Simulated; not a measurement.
Stretching the N1–H2 bond and 2 like it together in NH3 (SMILES N) (multiplicity 1 held, fragments rigid). Energies count from the point at 1.014 Å.
Geometry at that point (charge 0, multiplicity 1):
| atom | x (Å) | y (Å) | z (Å) |
|---|---|---|---|
| N | 0.0004 | -0.0009 | 0.1116 |
| H | -0.5856 | -0.7374 | -0.2646 |
| H | -0.3489 | 0.8782 | -0.2523 |
| H | 0.9319 | -0.1345 | -0.2646 |

Signs of static correlation in cc-pVDZ, with CASSCF(6,6), from runs.

```csv
R (Å),T1 of restricted CCSD,⟨S²⟩ of UHF,largest double amplitude of restricted CCSD,weight of the CASSCF reference in MRCISD,CASSCF natural occupations
0.811,0.004,0.000,0.046,0.965,1.99 1.99 1.99 0.01 0.01 0.01
0.912,0.005,0.000,0.036,0.963,1.98 1.98 1.98 0.02 0.02 0.02
1.014,0.005,0.000,0.049,0.962,1.98 1.98 1.98 0.02 0.02 0.02
1.115,0.007,0.000,0.050,0.960,1.97 1.97 1.97 0.03 0.03 0.03
1.216,…,0.000,0.054,0.960,1.96 1.96 1.96 0.04 0.04 0.04
1.368,0.019,0.000,0.079,0.959,1.93 1.93 1.93 0.08 0.06 0.06
1.520,0.030,1.246,0.109,0.959,1.89 1.89 1.88 0.14 0.11 0.11
1.774,…,2.253,0.191,0.962,1.76 1.76 1.70 0.31 0.23 0.23
2.027,0.073,2.663,0.333,0.965,1.58 1.58 1.46 0.54 0.42 0.42
2.331,0.066,2.868,0.623,0.968,1.36 1.36 1.24 0.76 0.64 0.64
2.737,0.075,2.964,0.877,0.969,1.18 1.18 1.11 0.89 0.82 0.82
3.243,0.081,2.996,0.982,0.970,1.08 1.08 1.05 0.95 0.92 0.92
```

What belongs in the gaps?


- 1.216, T1 of restricted CCSD: 0.011
- 1.774, T1 of restricted CCSD: 0.049

Doubts at one or more of the structures used: a restricted determinant that unrestricted orbitals would lower (R-CCSD(T)/cc-pVDZ); T1 above 0.05 (R-CCSD(T)/cc-pVDZ, U-CCSD(T)/cc-pVDZ); other coupled-cluster roots lie near (R-CCSD(T)/cc-pVDZ); a spin-contaminated determinant (U-CCSD(T)/cc-pVDZ); the program's own flag: large difference (U-CCSD(T)/cc-pVDZ).
